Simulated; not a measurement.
## Worked example: correlation energy of GeAs, doublet

Geometry: that of the GeAs⁻, singlet, kept fixed.

```yaml
atoms:
  - { symbol: Ge, position_ang: [0.0000, 0.0000, 0.0000] }
  - { symbol: As, position_ang: [0.0000, 0.0000, 2.1583] }
```

Basis aug-cc-pVTZ. Correlated methods freeze the noble-gas cores and the filled d shells of p-block atoms, which leaves 9 electrons in 90 orbitals. R marks a restricted (for open shells ROHF) determinant. No spin–orbit coupling is included, and no scalar relativity.

Full CI isn't at hand for all of this; RCCSDT(Q) serves as the reference, and is uncertain by about the last step of the cluster series.

Runs differ by some tens of microhartree through their thresholds and, for an open shell, their frozen cores, so steps under 0.03 kcal/mol mean nothing.

```tsv
level	total energy (hartree)
RHF	-4309.622580
RMP2	-4309.815824
RCCSD	-4309.839127
RCCSD(T)	-4309.852256
RCCSDT	-4309.853507
RCCSDT(Q)	-4309.854544
```

Task: What is the correlation energy at RCCSDT(Q), and what share of it do RMP2 and RCCSDT recover?

Result: E(corr) = -4309.854544 − (-4309.622580) = -0.231964 hartree = -6.312 eV. RMP2: -0.193244 / -0.231964 = 83.31 %. RCCSDT: -0.230927 / -0.231964 = 99.55 %.

Task: By how many kcal/mol does RCCSD(T) miss RCCSDT(Q) (1 hartree = 627.509 kcal/mol), and which steps make up the rest?

Result: -4309.852256 − (-4309.854544) = 0.002288 hartree = 1.44 kcal/mol. Steps: RCCSDT − RCCSD(T) = -0.79, RCCSDT(Q) − RCCSDT = -0.65 kcal/mol. Differences between like states or geometries often cancel part of this.

Run times: 49 timed runs behind this (inputs of 2 atoms) needed 2.6 to 75 s of wall time each (median 17 s), on 1 to 2 threads of AMD EPYC 7R13, plus one NVIDIA H100 GPU for 35 of the runs. The hosts and some GPUs were shared, and the program was a development build.
